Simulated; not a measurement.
Input:

Input:
```yaml
crystal:
  periodic: [false, false, false]
  atoms:
    - {symbol: C, position_ang: [0.68557570, 0.01996936, -0.04302839]}
    - {symbol: O, position_ang: [-0.67114813, -0.11794294, 0.00291587]}
    - {symbol: H, position_ang: [-1.09096757, 0.74480543, -0.08162056]}
    - {symbol: H, position_ang: [1.12524882, 0.98016746, 0.19378078]}
    - {symbol: H, position_ang: [1.22144963, -0.90124554, 0.12268310]}
basis:
  gaussian:
    orbitals: def2-TZVP
hamiltonian:
  xc: {name: r2SCAN}
magnetization: {spin_polarized: true, initial_magnetization: 1}
relax: {f_tol: 0.003, max_steps: 100}
```

Problem. What final total energy does it print?

Solution. -115.04759 Eh (r2SCAN/def2-TZVP). The basis has 80 functions.
